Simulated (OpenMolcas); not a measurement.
**BCl2 (SMILES Cl[B]Cl): levels of theory compared**

We compute a comparison of 3 runs (ROMP2/cc-pVDZ, ROMP2/cc-pVTZ, ROMP2/cc-pVQZ) of BCl2. 

The results are computed with OpenMolcas 26.06.

**1. The system as given**

BCl2 has 3 atoms, charge 0, and is taken as a doublet. SMILES: `Cl[B]Cl`. The shape is that of a PBE0-D4/def2-TZVP optimisation.

Bond lengths: Cl1–B2 1.720 Å, B2–Cl3 1.720 Å. Angles: Cl1–B2–Cl3 125.4°.

**2. The energy at ROMP2/cc-pVDZ (run 1)**

job.inp

```
* BCl2 ROMP2
>>> EXPORT MOLCAS_PRINT=2
&GATEWAY
BasLib=$CurrDir
Coord
3
angstrom
Cl       0.371500      -1.525600       0.030000
B       -0.463900      -0.050300      -0.256900
Cl       0.081500       1.511100       0.213700
Basis=cc-pVDZ
Group=NoSym
&SEWARD
&SCF
UHF
Spin=2
PrOrbitals=1 1
&RASSCF
FileOrb=$Project.UnaOrb
Spin=2
Nactel=1 0 0
Inactive=19
Ras2=1
OutOrbitals=Canonical
OrbListing=Nothing
&CASPT2
IPEA=0.0
Frozen=11
```

The basis set cc-pVDZ is read from a file made from the Basis Set Exchange's data (not shown).

Launch:

```bash
export MOLCAS_MEM=1860
pymolcas job.inp > job.log
```

Output:

```text
--- Start Module: gateway ---
[...]
--- Stop Module: gateway /rc=_RC_ALL_IS_WELL_ ---
[...]
      Basis functions           50
[...]
       Convergence after  12 Iterations
[...]
::    Total SCF energy                               -943.7138912135
[...]
      Total spin, S                                     0.5023544423
[...]
--- Start Module: rasscf ---
[...]
      Number of active orbitals                  1
[...]
      Spin quantum number                      0.5
[...]
      Active orbitals                            1
[...]
      Number of CSFs                             1
[...]
      Number of root(s) required                 1
[...]
      Convergence after  7 iterations
[...]
      printout of CI-coefficients larger than  0.05 for root  1
      energy=    -943.712352
      conf/sym  1     Coeff  Weight
             1  u   1.00000 1.00000
      Natural orbitals and occupation numbers for root  1
      sym 1:   1.000000
      ************************************************************************************************************************
      *                                                    Final results                                                     *
[...]
::    RASSCF root number  1 Total energy:   -943.71235157
[...]
      Total electronic charge=   39.000000
      Total            charge=   -0.000000
[...]
      Dipole Moment (debye):
      Origin of the operator (angstrom)=    0.1326   -0.0131    0.0703
                   X= -8.1517E-02               Y= -5.3824E-03               Z= -4.4754E-02           Total=  9.3150E-02
      Quadrupole Moment (debye*angstrom):
[...]
--- Stop Module: rasscf /rc=_RC_ALL_IS_WELL_ ---
--- Start Module: caspt2 ---
[...]
 ###    WARNING: User changed nr of frozen orbitals.                         ###
 ###############################################################################
[...]
      E2 (Variational):          -0.3337410196
      Total energy:            -944.0460925907
[...]
      Reference weight:           0.88142
[...]
::    CASPT2 Root  1     Total energy:   -944.04609259
[...]
--- Stop Module: caspt2 /rc=_RC_ALL_IS_WELL_ ---
[...]
```

Run time: 3.3 s. Hardware: 1 thread of Arm Neoverse V2, shared host; peak memory 0.38 GiB.

**3. A single-point energy at ROMP2/cc-pVTZ (run 2)**

job.inp

```
* BCl2 ROMP2

&gateway
 baslib=$CurrDir
 coord
 3
 angstrom
 Cl       0.371500      -1.525600       0.030000
 B       -0.463900      -0.050300      -0.256900
 Cl       0.081500       1.511100       0.213700
 basis=cc-pVTZ
 group=NoSym

&seward

&scf
 uhf
 spin=2
 prorbitals=1 1

&rasscf
 fileorb=$Project.UnaOrb
 spin=2
 nactel=1 0 0
 inactive=19
 ras2=1
 outorbitals=Canonical
 orblisting=Nothing

&caspt2
 ipea=0.0
 frozen=11
```

The basis set cc-pVTZ is read from a file made from the Basis Set Exchange's data (not shown).

Launch:

```bash
export MOLCAS_MEM=1860
pymolcas job.inp > job.log
```

Output:

```text
--- Start Module: gateway ---
[...]
--- Stop Module: gateway /rc=_RC_ALL_IS_WELL_ ---
[...]
      Basis functions           98
[...]
       Convergence after  12 Iterations
[...]
::    Total SCF energy                               -943.7497546194
[...]
      Total spin, S                                     0.5027909498
[...]
--- Start Module: rasscf ---
[...]
      Number of active orbitals                  1
[...]
      Spin quantum number                      0.5
[...]
      Active orbitals                            1
[...]
      Number of CSFs                             1
[...]
      Number of root(s) required                 1
[...]
      Convergence after  7 iterations
[...]
      printout of CI-coefficients larger than  0.05 for root  1
      energy=    -943.748053
      conf/sym  1     Coeff  Weight
             1  u   1.00000 1.00000
      Natural orbitals and occupation numbers for root  1
      sym 1:   1.000000
      ************************************************************************************************************************
      *                                                    Final results                                                     *
[...]
::    RASSCF root number  1 Total energy:   -943.74805324
[...]
      Total electronic charge=   39.000000
      Total            charge=   -0.000000
[...]
      Dipole Moment (debye):
      Origin of the operator (angstrom)=    0.1326   -0.0131    0.0703
                   X= -4.3820E-02               Y= -3.0198E-03               Z= -2.4072E-02           Total=  5.0088E-02
      Quadrupole Moment (debye*angstrom):
[...]
--- Stop Module: rasscf /rc=_RC_ALL_IS_WELL_ ---
[...]
--- Start Module: caspt2 ---
[...]
 ###    WARNING: User changed nr of frozen orbitals.                         ###
 ###############################################################################
[...]
      E2 (Variational):          -0.4514893556
      Total energy:            -944.1995425914
[...]
      Reference weight:           0.85381
[...]
::    CASPT2 Root  1     Total energy:   -944.19954259
[...]
--- Stop Module: caspt2 /rc=_RC_ALL_IS_WELL_ ---
[...]
```

Wall time 13 s (1 thread of Arm Neoverse V2, shared host); peak memory 0.54 GiB.

**4. The energy at ROMP2/cc-pVQZ (RICD fitting) (run 3)**

job.inp

```
* BCl2 ROMP2

&GATEWAY
  BASLIB=$CurrDir
  COORD
  3
  angstrom
  Cl       0.371500      -1.525600       0.030000
  B       -0.463900      -0.050300      -0.256900
  Cl       0.081500       1.511100       0.213700
  BASIS=cc-pVQZ
  GROUP=NoSym
  RICD

&SEWARD

&SCF
  UHF
  SPIN=2
  PRORBITALS=1 1

&RASSCF
  FILEORB=$Project.UnaOrb
  SPIN=2
  NACTEL=1 0 0
  INACTIVE=19
  RAS2=1
  OUTORBITALS=Canonical
  ORBLISTING=Nothing

&CASPT2
  IPEA=0.0
  FROZEN=11
```

The basis set cc-pVQZ is read from a file made from the Basis Set Exchange's data (not shown).

Launch:

```bash
export MOLCAS_MEM=1860
pymolcas job.inp > job.log
```

Output:

```text
--- Start Module: gateway ---
[...]
--- Stop Module: gateway /rc=_RC_ALL_IS_WELL_ ---
[...]
      Basis functions          173
[...]
       Convergence after  12 Iterations
[...]
::    Total SCF energy                               -943.7588712960
[...]
      Total spin, S                                     0.5029250521
[...]
--- Start Module: rasscf ---
[...]
      Number of active orbitals                  1
[...]
      Spin quantum number                      0.5
[...]
      Active orbitals                            1
[...]
      Number of CSFs                             1
[...]
      Number of root(s) required                 1
[...]
      Convergence after  8 iterations
[...]
      printout of CI-coefficients larger than  0.05 for root  1
      energy=    -943.757119
      conf/sym  1     Coeff  Weight
             1  u   1.00000 1.00000
      Natural orbitals and occupation numbers for root  1
      sym 1:   1.000000
      ************************************************************************************************************************
      *                                                    Final results                                                     *
[...]
::    RASSCF root number  1 Total energy:   -943.75711888
[...]
      Total electronic charge=   39.000000
      Total            charge=   -0.000000
[...]
      Dipole Moment (debye):
      Origin of the operator (angstrom)=    0.1326   -0.0131    0.0703
                   X= -5.1716E-02               Y= -3.5100E-03               Z= -2.8403E-02           Total=  5.9106E-02
      Quadrupole Moment (debye*angstrom):
[...]
--- Stop Module: rasscf /rc=_RC_ALL_IS_WELL_ ---
[...]
--- Start Module: caspt2 ---
[...]
 ###    WARNING: User changed nr of frozen orbitals.                         ###
 ###############################################################################
[...]
      E2 (Variational):          -0.4950468234
      Total energy:            -944.2521657012
[...]
      Reference weight:           0.84713
[...]
::    CASPT2 Root  1     Total energy:   -944.25216570
[...]
--- Stop Module: caspt2 /rc=_RC_ALL_IS_WELL_ ---
[...]
```

It took 37 s on 1 thread of Arm Neoverse V2, shared host; peak memory 0.46 GiB.

**5. All runs side by side**

```csv
run,level,integral approximation,energy (Eh),wall time
1,ROMP2/cc-pVDZ,none,-944.046093,3.3 s
2,ROMP2/cc-pVTZ,none,-944.199543,13 s
3,ROMP2/cc-pVQZ (RICD fitting),RICD,-944.252166,37 s
```

**6. Outcome**

```
           quantity          value
run 3: total energy  -944.25217 Eh
```

In words: Over the runs the total energy spans 5.608 eV. All runs together took 53 s, the longest 37 s.
